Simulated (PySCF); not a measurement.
CH₃FO₃S.
Atom-mapped SMILES: `[O:1]=[S:2](=[O:3])([OH:4])[CH2:5][F:6]` (hydrogens: H7 on O4; H8, H9 on C5)

Method: PBE0-D3(BJ)/def2-SVP geometry optimisation, gas phase in PySCF; density fitting, grid level 1; the optimiser is geomeTRIC in internal coordinates, started from a GFN2-xTB structure with every atom displaced at random (about 0.01 Å).

Step 0: E = -20751.8400 eV
```
atom  x, y, z in Å  |  force x, y, z in eV/Å
O1      0.8813    1.0169    1.4770    0.145   0.147   1.286
S2      0.5646    0.5648    0.1635   -0.366  -0.466   0.144
O3      0.6184    1.4517   -0.9580   -0.094   0.599  -1.162
O4      1.5258   -0.6941   -0.1414   -0.187  -0.128   0.927
C5     -1.0710   -0.2486    0.1920    0.996  -0.296  -0.040
F6     -1.1831   -0.8639   -0.9950   -0.282  -0.470  -0.524
H7      1.6444   -0.7784   -1.0831    0.055  -0.046  -0.913
H8     -1.8410    0.5080    0.2892   -0.281   0.555   0.258
H9     -1.0818   -0.9737    1.0221    0.013   0.105   0.023
```

Q: Estimate the geometry and energy of step 1. (The exact step hangs on the optimiser's Hessian estimate; all steps are aligned on step 0, rigid shifts and turns removed.)

A: E = -20751.9086 eV, largest force 0.500 eV/Å
```
atom  x, y, z in Å  |  force x, y, z in eV/Å
O1      0.7868    0.9989    1.5126   -0.037   0.040  -0.080
S2      0.5544    0.5783    0.1523    0.138  -0.286  -0.385
O3      0.6529    1.4638   -0.9949   -0.096  -0.127   0.271
O4      1.5252   -0.6925   -0.1156    0.084   0.048  -0.182
C5     -1.0422   -0.2676    0.1540   -0.174   0.350   0.074
F6     -1.2963   -0.9045   -1.0115    0.196   0.160   0.214
H7      1.6524   -0.7752   -1.0778   -0.011   0.039   0.196
H8     -1.7684    0.5441    0.3405   -0.077  -0.164  -0.049
H9     -1.0069   -0.9624    1.0067   -0.023  -0.059  -0.059
```

The energy changes by -0.0686 eV. The first-order estimate −F·Δx gives -0.2017 eV and the mean of the old and new forces, exact on a quadratic surface, -0.0600 eV. The step makes an angle of 70° with the force vector and moves no atom by more than 0.121 Å.

The cost below is that of the whole optimisation. Hardware: an Arm Neoverse V2 with one thread, shared host with 96 logical CPUs at a one-minute load of 21. Cost: 29 s, 0.43 GiB resident at most.
